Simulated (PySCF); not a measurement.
One molecule, a ladder of functionals, a line

Molecule: ethyl vinyl ether, C$_{4}$H$_{8}$O.

Molfile (atoms numbered from 1):
```
C4H8O
     RDKit          3D

 13 12  0  0  0  0  0  0  0  0999 V2000
    2.1956    0.0099   -0.4129 C   0  0  0  0  0  0  0  0  0  0  0  0
    1.4402    0.7053    0.4458 C   0  0  0  0  0  0  0  0  0  0  0  0
    0.1145    0.6344    0.6312 O   0  0  0  0  0  0  0  0  0  0  0  0
   -0.6121   -0.2740   -0.1637 C   0  0  0  0  0  0  0  0  0  0  0  0
   -2.0689   -0.1799    0.2147 C   0  0  0  0  0  0  0  0  0  0  0  0
    1.7943   -0.7364   -1.0998 H   0  0  0  0  0  0  0  0  0  0  0  0
    3.2702    0.1930   -0.4337 H   0  0  0  0  0  0  0  0  0  0  0  0
    1.8783    1.4473    1.1209 H   0  0  0  0  0  0  0  0  0  0  0  0
   -0.4614   -0.0334   -1.2333 H   0  0  0  0  0  0  0  0  0  0  0  0
   -0.2246   -1.2984   -0.0048 H   0  0  0  0  0  0  0  0  0  0  0  0
   -2.6664   -0.8819   -0.3849 H   0  0  0  0  0  0  0  0  0  0  0  0
   -2.2098   -0.4232    1.2780 H   0  0  0  0  0  0  0  0  0  0  0  0
   -2.4500    0.8373    0.0424 H   0  0  0  0  0  0  0  0  0  0  0  0
  1  2  2  0
  2  3  1  0
  3  4  1  0
  4  5  1  0
  1  6  1  0
  1  7  1  0
  2  8  1  0
  4  9  1  0
  4 10  1  0
  5 11  1  0
  5 12  1  0
  5 13  1  0
M  END
```

GIAO shieldings (ppm, equivalent atoms averaged) in PySCF on the PBE0-D3(BJ)/def2-SVP geometry, basis pcSseg-2, gas phase, non-relativistic:

| functional | exact exchange (%) | σ(C4) | σ(O3) |
| --- | --- | --- | --- |
| BLYP | 0 | 107.0 | 159.3 |
| BP86 | 0 | 112.2 | 165.5 |
| PBE | 0 | 112.4 | 163.4 |
| B3LYP | 20 | 113.0 | 176.0 |
| PBE0 | 25 | 119.3 | 183.5 |
| mPW1PW91 | 25 | 118.6 | 183.9 |
| HF | 100 | 132.6 | 229.8 |

(1) Fit each shielding as a line in the percentage of exact exchange.

(2) What does the line predict for BHandHLYP (50 %), and what does the run give?

## Answers

(1) σ(C4) = 111.0 + 0.22 x (rms 2.3 ppm); σ(O3) = 163.9 + 0.67 x (rms 2.6 ppm). The functionals also differ in their semilocal parts, which the line can't hold; Hartree–Fock has no correlation at all.

(2) σ(C4): 122.0 predicted, 120.8 computed; σ(O3): 197.4 predicted, 198.0 computed ppm.

Wall-clock times with 13 atoms in the input: HF/pcSseg-2 NMR shielding, 13 s; mPW1PW91/pcSseg-2 NMR shielding, 24 s; PBE0/pcSseg-2 NMR shielding, 24 s; B3LYP/pcSseg-2 NMR shielding, 29 s; BP86/pcSseg-2 NMR shielding, 37 s; BLYP/pcSseg-2 NMR shielding, 39 s; PBE/pcSseg-2 NMR shielding, 40 s. They ran on one thread (processor not recorded). This isn't a like-for-like benchmark.
